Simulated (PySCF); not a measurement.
**UM06-2X/STO-3G run of BH2Cl− (SMILES [BH2-]Cl)**

What is the energy change on altering one bond length of BH2Cl− at UM06-2X/STO-3G? The job is set up through a Python script.

Program for the calculation: PySCF 2.14.0.

13 further runs of the same task are left out: 13 set aside as unsound or not needed.

**1. Starting point**

BH2Cl−: 4 atoms, total charge -1, spin state doublet. SMILES: `[BH2-]Cl`. The shape is that of a GFN2-xTB optimisation.

Bond lengths: B1–Cl2 1.923 Å, B1–H3 1.212 Å, B1–H4 1.212 Å. Angles: Cl2–B1–H3 107.8°, Cl2–B1–H4 107.8°, H3–B1–H4 115.8°.

**2. A single-point energy at UM06-2X/STO-3G**

The input, input.py:

```python
from pyscf import gto, dft

molecule = gto.M(
    atom='''
B     -0.137459    -0.367212    -0.637348
Cl     2.627022     0.117843     1.671935
H     -1.821639    -1.422113     0.500078
H     -0.667943     1.671463    -1.534665
''',
    spin=1,
    basis='sto-3g',
    verbose=3,
    unit='bohr',
    charge=-1,
    max_memory=1860,
)

mf = dft.UKS(molecule)
mf.xc = 'm06-2x'
mf.grids.level = 5
mf.conv_tol = 1e-10
mf.kernel()
if not mf.converged:
    mf = mf.newton().run(mf.mo_coeff, mf.mo_occ)

etot = mf.e_tot
print('E = %.10f Eh' % etot)
```

The run is started by

```
$ OMP_NUM_THREADS=1 python input.py
```

Standard output:

```text
WARN: HOMO -0.0333215026151226 >= LUMO -0.0333215026151232

converged SCF energy = -480.828579544082  <S^2> = 0.75263361  2S+1 = 2.0026319
E = -480.8285795441 Eh
```

It took 4.5 s on 1 thread of Arm Neoverse V2, shared host; peak memory 0.2 GiB.

**3. The distorted shape, same level**

The input, input.py:

```python
from pyscf import gto, dft

mol = gto.M(
    atom='''
B     -1.828235    -0.502339    -1.803706
Cl     1.390160     0.062360     0.884750
H     -2.719465    -1.060569    -1.201806
H     -2.108955     0.576481    -2.278546
''',
    verbose=3,
    spin=1,
    charge=-1,
    basis='sto-3g',
    max_memory=1860,
)

mf = dft.UKS(mol, xc='m06-2x')
mf.conv_tol = 1e-10
mf.grids.level = 5
mf.kernel()
if not mf.converged:
    mf = mf.newton().run(mf.mo_coeff, mf.mo_occ)

energy = mf.e_tot
print('E(%s) = %.9f' % ('M06-2X', energy))
```

The run is started by

```
$ OMP_NUM_THREADS=1 python input.py
```

Standard output:

```text
WARN: HOMO -0.067936226722471 >= LUMO -0.0679362267224702

converged SCF energy = -480.709055563898  <S^2> = 0.78689648  2S+1 = 2.0365623
E(M06-2X) = -480.709055564
```

Wall time 6.6 s (1 thread of Arm Neoverse V2, shared host); peak memory 0.2 GiB.

**4. Results**

Level: UM06-2X/STO-3G.

| quantity | value |
| --- | --- |
| first shape: total energy | -480.82858 Eh |
| first shape: HOMO energy (highest over α and β) | 4.51 eV |
| first shape: LUMO energy (lowest over α and β) | 13.59 eV |
| first shape: ⟨S²⟩ | 0.753 |
| distorted shape: total energy | -480.70906 Eh |
| distorted shape: HOMO energy (highest over α and β) | 3.56 eV |
| distorted shape: LUMO energy (lowest over α and β) | 5.89 eV |
| distorted shape: ⟨S²⟩ | 0.787 |
| energy change with the B1–Cl2 bond stretched from 1.923 to 4.231 Å | 3.252 eV |

What this shows: With the B1–Cl2 bond stretched from 1.923 to 4.231 Å the energy rises by 3.25 eV (75 kcal/mol). The first shape isn't relaxed at this level, so the change isn't measured from a minimum. The minimal basis adds a large error of its own. Mulliken charges (first shape) run from -0.52 on Cl2 to -0.13 on B1; they depend strongly on the basis. The HOMO (first shape) lies at positive energy, 4.51 eV; only total energies tell whether the electron is bound. Mulliken charges (distorted shape) run from -0.93 on Cl2 to +0.10 on B1; they depend strongly on the basis. The HOMO (distorted shape) lies at positive energy, 3.56 eV; only total energies tell whether the electron is bound.
